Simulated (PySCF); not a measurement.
Isomers of C3H3N and their computed core-level spectra.

Computed, not measured: PySCF 2.14.0, delta-SCF UKS SCAN, pcX-2 on the ionised atom, pcseg-1 elsewhere, spin-free X2C. Geometries: PBE0-D3(BJ)/def2-SVP; isolated species, one conformer each.

Line lists (1s up to Mg, 2p3/2 beyond; areas count atoms within a level, one atom standing for each set equivalent by bonding):
1. C 1s: 290.92 (area 1), 291.22 (area 1), 292.97 (area 1) eV; N 1s: 404.86 eV
2. C 1s: 291.59 (area 1), 292.43 (area 1), 292.51 (area 1) eV; N 1s: 405.18 eV
3. C 1s: 291.19 (area 1), 292.15 (area 1), 292.97 (area 1) eV; N 1s: 406.74 eV

Structures:
A. `C=CC#N`
B. `C(=C)[N+]#[C-]`
C. `[H]/N=C/C#C`

**Question.** Which list belongs to which compound?

**Answer.** 
- 1 = C: another candidate has the same counts of sites, so positions decide. C 1s: 290.92 terminal alkyne carbon, 291.22 alkyne carbon, 292.97 imine carbon; N 1s: 404.86 imine nitrogen.
- 2 = A: another candidate has the same counts of sites, so positions decide. C 1s: 291.59 terminal =CH2 carbon, 292.43 alkene CH carbon, 292.51 nitrile carbon; N 1s: 405.18 nitrile nitrogen.
- 3 = B: another candidate has the same counts of sites, so positions decide. C 1s: 291.19 terminal =CH2 carbon, 292.15 isocyanide carbon, 292.97 vinylic carbon bearing nitrogen; N 1s: 406.74 isocyanide nitrogen.

4 of these hole states are spin-contaminated (⟨S²⟩ up to 0.96, against 0.75; counted from 0.85) and less certain.

Cost: 3 timed runs behind this (inputs of 7 atoms) needed 8.8 to 14 s of wall time each, on one thread of Arm Neoverse V1 or Intel Xeon Platinum 8259CL (where recorded). Some hosts were shared, so the times are rough.
